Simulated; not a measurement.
bcc Rb, treated with HSE06 (PAW).

An unreconstructed slab of the (110) face, with its atoms at their bulk positions, has 4 atoms, two equal faces of 23.313 Å² each and an energy of -13078.9990 eV. A bulk cell of 2 atoms with the same orientation and in-plane k mesh has -6539.6194 eV. Energies are extrapolated to zero smearing.

Numerical settings: plane-wave cutoff 500 eV, 6×6×1 k mesh (along the axes of the cell as run), Fermi–Dirac smearing 0.1 eV, scalar-relativistic PAW data made under PBE.

Worked out: γ = (E_slab − N E_bulk per atom)/2A = [-13078.9990 − 4 × (-6539.6194/2)]/(2 × 23.313) = 0.0051 eV/Å². With 16.022 J/m² per eV/Å² this is 0.08 J/m², or 0.12 eV per surface cell and face.

Note: exact exchange on metals is sensitive to the k mesh and can open a false gap; the run warned that the count of filled bands differs between k points; the run warned that its SCF threshold was loose for the stress; the run warned of electron density left in the vacuum; the run warned that its exchange threshold was loose for the stress.

The program is a code for electronic structure.
